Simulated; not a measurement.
Input file:

```yaml
crystal:
  periodic: [false, false, false]
  atoms:
    - {symbol: Ge, position_ang: [0.000000, 0.000000, 0.000000]}
    - {symbol: O, position_ang: [0.000000, 0.000000, 1.685800]}
basis:
  gaussian: {orbitals: cc-pVDZ}
magnetization: {spin_polarized: true, initial_magnetization: 2}
correlation: {method: mp2, electrons: all}
output: {forces: true}
```

```sh
$ dft run in.yaml --threads 1 --pin off --events-out ev --progress --plain --max-ram 2393MiB
```

Log:

```
458 factors; integrals over basis functions are off by at most 5.8e-4 eV
mean field evaluation 1: about -58503.2936 eV, gradient 2.5e1 eV
mean field evaluation 2: about -58503.2978 eV, gradient 2.5e1 eV
mean field evaluation 4: about -58506.5575 eV, gradient 2.7e0 eV
mean field evaluation 8: about -58506.7979 eV, gradient 1.9e-1 eV
mean field evaluation 16: about -58506.7999 eV, gradient 7.1e-3 eV
mean field evaluation 32: about -58506.8680 eV, gradient 9.4e-1 eV
mean field evaluation 64: about -58505.8746 eV, gradient 9.5e0 eV
mean field evaluation 96: about -58507.3732 eV, gradient 6.9e-4 eV
mean field evaluation 128: about -58507.6465 eV, gradient 1.4e0 eV
mean field evaluation 160: about -58507.3732 eV, gradient 1.0e-3 eV
mean field evaluation 192: about -58506.7484 eV, gradient 8.2e-1 eV
mean field -58507.72158516 eV, -2150.1191102965 hartree, gradient 2.7e-6 eV, S^2 2.024322; 16 other end points of the search recorded, 0 dependent functions left out
reference -58507.72158516 eV, -2150.1191102965 hartree; 21, 19 occupied and 20, 22 virtual orbitals, 458 factors
second order -5.93170625 eV of doubles, -0.00000000 eV of singles
the calculation of the forces begins
Total energy: -58513.65329141 eV, -2150.3370964805 hartree
Atom 0 at     0.000000     0.000000     0.000000 Å, force     0.000000     0.000000    -5.775336 eV/Å
Atom 1 at     0.000000     0.000000     1.685800 Å, force    -0.000000     0.000000     5.775336 eV/Å
Dipole moment:     0.000000     0.000000    -0.135382 e Å
```

Forces (eV/Å):
```
Ge   0.000  0.000 -5.775
O    0.000  0.000  5.775
```

Ran on 1 thread of Arm Neoverse V1, shared host: 3.7 s wall, 0.1 GiB peak host memory.
